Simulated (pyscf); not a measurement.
# Elimination: `[OH][Nb]([OH])([Cl])[Cl]` [doublet] → `[O]=[Nb]([Cl])[Cl]` [doublet] + `[OH2]`

Gas phase, doublet surface, charge 0. Bonds broken: O1–H6, Nb2–O3. Bonds formed: O3–H6. Single points on ωB97X-D3(BJ)/def2-SVP structures (PySCF, gas phase).

Transition state (Å):

```xyz
7

O      1.6647     0.1368    -0.3321
Nb     0.0134    -0.3474     0.1301
O      0.1519     1.7104     0.4441
Cl    -1.1937    -1.2829    -1.6093
Cl    -0.6705    -1.0660     2.2170
H      1.2249     1.2421    -0.0470
H     -0.3370     2.3526    -0.0857
```

One imaginary mode, 1707i cm⁻¹; descent along it reached the two sides named, in the forms told below.

```tsv
bond	change	reactant side (Å)	saddle	product side
O1–H6	breaks	0.963	1.223	3.3
Nb2–O3	breaks	1.874	2.086	2.200
O3–H6	forms	3.8	1.270	0.967
```

Electronic energies relative to the reactant's lowest minimum found (eV):

```csv
level,barrier,reaction energy,reverse barrier
ωB97X-D3(BJ)/def2-TZVP,1.68,+1.67,0.02
PBE/def2-TZVP,1.40,+1.34,0.06
r²SCAN/def2-TZVP,1.49,+1.47,0.02
B3LYP-D3(BJ)/def2-TZVP,1.63,+1.53,0.10
PBE0-D3(BJ)/def2-TZVP,1.57,+1.55,0.02
M06-2X/def2-TZVP,1.62,+1.49,0.13
ωB97M-D3(BJ)/def2-TZVP,1.65,+1.55,0.10
HF/def2-TZVP,2.17,+1.67,0.50
```

With ωB97M-D3(BJ)/def2-TZVP energies and thermal terms (ideal gas, 1 atm, RRHO with modes under 100 cm⁻¹ raised to 100, one conformer, R ln 2 for chiral ones without a mode under 150 cm⁻¹), in eV:

| T (K) | ΔH‡ | ΔG‡ | ΔH | ΔG |
|---|---|---|---|---|
| 298 | 1.56 | 1.58 | +1.54 | +1.10 |
| 600 | 1.52 | 1.62 | +1.49 | +0.67 |
| 900 | 1.49 | 1.68 | +1.43 | +0.27 |
| 1200 | 1.47 | 1.75 | +1.37 | -0.11 |

On the product side the descent ends in an adduct with a Nb–O contact, 1.22 eV under the separated species and 1.23 eV under the saddle at ωB97X-D3(BJ)/def2-TZVP. What is counted as broken (Nb–O) persists as a longer contact in the product adduct; parting that adduct is a step of its own. At the saddle there is also a short H–Nb contact that neither side keeps. One saddle was located; it need not be the lowest between these sides. Open-shell species with a d-block atom are single-reference here; other states, and whether the spin sits on metal or ligand, were not checked. Elements past Kr carry the def2 core potentials, without spin-orbit coupling.
